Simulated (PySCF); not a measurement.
A species of formula C4H4F2 has this rotational fingerprint, computed with PBE0-D3(BJ)/def2-SVP geometry optimisation, gas phase (PySCF 2.14.0):

| Property | Result |
| --- | --- |
| Rotational constants | A = 9789, B = 1918, C = 1603 MHz |
| Dipole components | \|μa\| = 0.40 D, \|μb\| = 0.65 D, \|μc\| = 0.00 D |
| Inertial defect | 0.00 u·Å² |
| κ | -0.92 |

Task: Which structure is it? (One computed conformer of each.)
A. `C[C@@]1(F)C=C1F`
B. `F[C@@H]1C=C[C@H]1F`
C. `FC1=C(F)CC1`
D. `[F:1][CH:2]([F:3])[C:4]1=[CH:5][CH2:6]1` with F1–C2–C4–C5 125°
E. `C#CC(C)(F)F`
F. `[CH2:1]=[C:2]([F:3])/[CH:4]=[CH:5]/[F:6]` with C1–C2–C4–C5 180°

Result: F. It is C=C(F)/C=C/F, a near-prolate asymmetric top, point group Cs. The candidates at the same level (rigid rotor, commonest isotopes):

```
            SMILES  A (MHz)  B (MHz)  C (MHz)  μa (D)  μb (D)  μc (D)  Δ (u·Å²)  point group                        rotor
       C#CC(C)(F)F     5244     2814     2768    1.08    1.99    0.00    -93.38           Cs  near-prolate asymmetric top
   C[C@@]1(F)C=C1F     5915     2673     2506    0.01    1.52    1.19    -72.90           C1  near-prolate asymmetric top
      C=C(F)/C=C/F     9789     1918     1603    0.40    0.65    0.00      0.00           Cs  near-prolate asymmetric top
       FC1=C(F)CC1     4873     3811     2199    0.00    2.05    0.00     -6.52          C2v               asymmetric top
F[C@@H]1C=C[C@H]1F     5677     3414     2356    0.00    1.80    0.00    -22.53           C2               asymmetric top
       FC(F)C1=CC1     7109     2651     2077    1.49    0.41    0.99    -18.32           C1               asymmetric top
```

`F[C@@H]1C=C[C@H]1F` has B 78 % too high; `FC1=C(F)CC1` has B 99 % too high; `C#CC(C)(F)F` has C 73 % too high; `FC(F)C1=CC1` has B 38 % too high; `C[C@@]1(F)C=C1F` has C 56 % too high. In the right answer the mirror of this Cs structure is the ab plane, so μc vanishes by symmetry. No structure here is proved a minimum.

Time and hardware: 6 timed runs behind this (PBE0-D3(BJ)/def2-SVP geometry optimisation; inputs of 10 atoms) took 13 to 38 s of wall time each (median 27 s), on one thread of Arm Neoverse N1 (where recorded). Some hosts were shared, so the times are rough.
